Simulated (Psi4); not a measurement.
**[BH4]− (SMILES [H][B-]([H])([H])[H]): TPSS/def2-TZVP (sweep point 7)**

What is the vertical ionisation energy of [BH4]− at TPSS/def2-TZVP (sweep point 7)? 

The calculation is run with Psi4 1.11.

4 further runs of the same task are left out: 4 set aside as unsound or not needed.

## Step 1: The system as given

The species is [BH4]− (5 atoms), meant as a singlet with charge -1. As SMILES, `[H][B-]([H])([H])[H]`. The shape is that of a GFN2-xTB optimisation.

Bond lengths: B1–H2 1.229 Å, B1–H3 1.229 Å, B1–H4 1.229 Å, B1–H5 1.229 Å. Angles: H2–B1–H3 109.5°, H2–B1–H4 109.5°, H2–B1–H5 109.5°, H3–B1–H4 109.5°, H3–B1–H5 109.5°, H4–B1–H5 109.5°.

## Step 2: A single-point energy at TPSS/def2-TZVP (sweep point 7)

File job.dat:

```
memory 1600 MB

molecule molecule1 {
  -1 1
  B      0.000000    -0.000190    -0.000050
  H      0.011880    -0.020580     1.229120
  H      1.154650     0.011840    -0.420810
  H     -0.587600     1.007810    -0.387560
  H     -0.578930    -0.998880    -0.420690
  symmetry c1
}

set puream true
set scf_type pk
set dft_radial_points 150
set dft_spherical_points 974

E, wfn = energy("tpss/def2-TZVP", return_wfn=True)
print_variables()
```

Command:

```sh
$ psi4 -i job.dat -o job.out -n 1
```

job.out:

```text
[...]
  Running in c1 symmetry.
[...]
  Nuclear repulsion =   10.192673175633663
[...]
  Multiplicity = 1
[...]
  Nalpha       = 5
  Nbeta        = 5
[...]
    Number of basis functions: 55
[...]
   @RKS iter   1:   -26.94423078487422   -2.34543e-01   1.23999e-02 DIIS/ADIIS
[...]
   @RKS iter   6:   -27.27849922502506   -5.80050e-07   5.01655e-07 DIIS
[...]
    Orbital Energies [Eh]
    ---------------------
    Doubly Occupied:
       1A     -6.277443     2A     -0.211869     3A     -0.027479
       4A     -0.027421     5A     -0.027391
[...]
  @RKS Final Energy:   -27.27849922502506
   => Energetics <=
    Nuclear Repulsion Energy =             10.1926731756336633
    One-Electron Energy =                 -57.8486349176109513
    Two-Electron Energy =                  26.1221828833576168
    DFT Exchange-Correlation Energy =      -5.7447203664053923
    Empirical Dispersion Energy =           0.0000000000000000
    VV10 Nonlocal Energy =                  0.0000000000000000
    Total Energy =                        -27.2784992250250617
[...]
 Multipole Moments:
 ------------------------------------------------------------------------------------
     Multipole            Electronic (a.u.)      Nuclear  (a.u.)        Total (a.u.)
 ------------------------------------------------------------------------------------
 L = 1.  Multiply by 2.5417464519 to convert [e a0] to [Debye]
 Dipole X            :          0.0000294           -0.0000000            0.0000294
 Dipole Y            :         -0.0014616            0.0007126           -0.0007490
 Dipole Z            :         -0.0005892            0.0001950           -0.0003942
 Magnitude           :                                                    0.0008469
[...]
```

Wall time 24 s (1 thread of Intel Xeon 6975P-C (Granite Rapids), shared host); peak memory 1.2 GiB.

## Step 3: Doublet neutral BH4 at the same level

File input.in:

```
memory 1.6 GB

molecule molecule1 {
  0 2
  B      0.000000    -0.000190    -0.000050
  H      0.011880    -0.020580     1.229120
  H      1.154650     0.011840    -0.420810
  H     -0.587600     1.007810    -0.387560
  H     -0.578930    -0.998880    -0.420690
  symmetry c1
}

set {
  basis                def2-TZVP
  reference            uks
  puream               true
  scf_type             pk
  dft_radial_points    150
  dft_spherical_points 974
  maxiter              150
}

e_tot, wfn = energy("tpss", return_wfn=True)
```

Command:

```sh
$ psi4 input.in input.out -n 1
```

input.out:

```text
[...]
  Running in c1 symmetry.
[...]
  Nuclear repulsion =   10.192673175633663
[...]
  Multiplicity = 2
[...]
  Nalpha       = 5
  Nbeta        = 4
[...]
    Number of basis functions: 55
[...]
   @UKS iter   1:   -26.98136372758624   -2.71676e-01   8.02894e-03 DIIS/ADIIS
[...]
   @UKS iter  14:   -27.12345343535130   -1.15358e-08   6.55378e-07 DIIS
[...]
   @S^2 Observed:                7.561655455E-01
[...]
    Orbital Energies [Eh]
    ---------------------
    Alpha Occupied:
       1A     -6.589521     2A     -0.524772     3A     -0.346340
       4A     -0.328231     5A     -0.328207
    Alpha Virtual:
       6A      0.040133     7A      0.074949     8A      0.074962
       9A      0.075832    10A      0.117931    11A      0.128152
      12A      0.128180    13A      0.219217    14A      0.312410
      15A      0.328343    16A      0.382058    17A      0.382094
      18A      0.388279    19A      0.561968    20A      0.672734
      21A      0.675997    22A      0.676076    23A      0.698199
      24A      0.839584    25A      0.859492    26A      0.859589
[...]
  @UKS Final Energy:   -27.12345343535130
   => Energetics <=
    Nuclear Repulsion Energy =             10.1926731756336633
    One-Electron Energy =                 -55.0695908493787343
    Two-Electron Energy =                  23.2267410772754701
    DFT Exchange-Correlation Energy =      -5.4732768388816986
    Empirical Dispersion Energy =           0.0000000000000000
    VV10 Nonlocal Energy =                  0.0000000000000000
    Total Energy =                        -27.1234534353512977
[...]
 Multipole Moments:
 ------------------------------------------------------------------------------------
     Multipole            Electronic (a.u.)      Nuclear  (a.u.)        Total (a.u.)
 ------------------------------------------------------------------------------------
 L = 1.  Multiply by 2.5417464519 to convert [e a0] to [Debye]
 Dipole X            :         -0.0002509           -0.0000000           -0.0002509
 Dipole Y            :          0.0011486            0.0007126            0.0018612
 Dipole Z            :          0.0003029            0.0001950            0.0004979
 Magnitude           :                                                    0.0019429
[...]
```

It took 69 s on 1 thread of Intel Xeon 6975P-C (Granite Rapids), shared host; peak memory 1.2 GiB.

## Step 4: What came out

At TPSS/def2-TZVP (sweep point 7):

| quantity | value |
| --- | --- |
| singlet [BH4]−: total energy | -27.27850 Eh |
| singlet [BH4]−: HOMO energy | -0.75 eV |
| singlet [BH4]−: LUMO energy | 6.44 eV |
| singlet [BH4]−: HOMO–LUMO gap (to an unbound level, set by the basis) | 7.19 eV |
| doublet neutral BH4: total energy | -27.12345 Eh |
| doublet neutral BH4: dipole moment | 0.00 D |
| doublet neutral BH4: HOMO energy (highest over α and β) | -8.20 eV |
| doublet neutral BH4: LUMO energy (lowest over α and β) | -7.74 eV |
| doublet neutral BH4: ⟨S²⟩ | 0.756 |
| vertical detachment energy (to the doublet neutral) | 4.219 eV |

What this shows: The vertical ionisation energy comes to 4.22 eV (97 kcal/mol). −ε(HOMO) before ionisation, 0.75 eV, is 3.47 eV below this ionisation energy.
